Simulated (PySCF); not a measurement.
# C4H11N: the cost of one run

The runs use PySCF 2.14.0, with density-fitted response routines of our own; the level of theory stands in each step. All values are computed, except where a source is named. Atoms are numbered from 0 throughout.

## Step 1: Starting geometry

16 atoms, charge 0, multiplicity 1; geometry from: MMFF94s. The atoms were then displaced at random by about 0.03 Å, so the start is not that level's minimum.

Bonds of the start (Å): C0–C1 1.48, C1–C2 1.55, C1–C3 1.63, C1–N4 1.44, C0–H5 1.05, C0–H6 1.14, C0–H7 1.14, C2–H8 1.13, C2–H9 1.10, C2–H10 1.04, C3–H11 1.13, C3–H12 1.07, C3–H13 0.97, N4–H14 1.03, N4–H15 1.00.

## Step 2: Geometry optimisation at PBE0-D3(BJ)/def2-SVP

The job: settings as JSON, then the geometry in Å.

```
{"job": {"xc": "PBE0", "basis": "def2-SVP", "d3": "d3bj", "grid": 1, "shake": 0.03, "kind": "geom"}, "charge": 0, "multiplicity": 1}
C      0.124810     1.085080    -0.834310
C     -0.099860    -0.041740     0.102480
C     -0.518820    -1.297170    -0.700880
C      1.325640    -0.246990     0.862800
N     -1.155600     0.234040     1.046080
H      0.842180     0.992700    -1.590850
H      0.350580     2.074100    -0.305960
H     -0.818900     1.365890    -1.413180
H     -0.586490    -2.136800     0.048360
H      0.310310    -1.551490    -1.375380
H     -1.424180    -1.165670    -1.197830
H      1.158530    -1.090460     1.593600
H      1.426970     0.664200     1.421600
H      1.998620    -0.471050     0.206260
H     -0.943620     1.074690     1.593250
H     -2.024520     0.476720     0.610380
```

Run with:

```sh
$ OMP_NUM_THREADS=1 python probes_run.py task.json out
```

One launch serves the whole session: the jobs run in the order shown.

**Question.** How long does this first job take on 1 thread of Arm Neoverse V1, shared host, and how much memory does it need?

About 47 s, with a peak of 0.53 GiB.
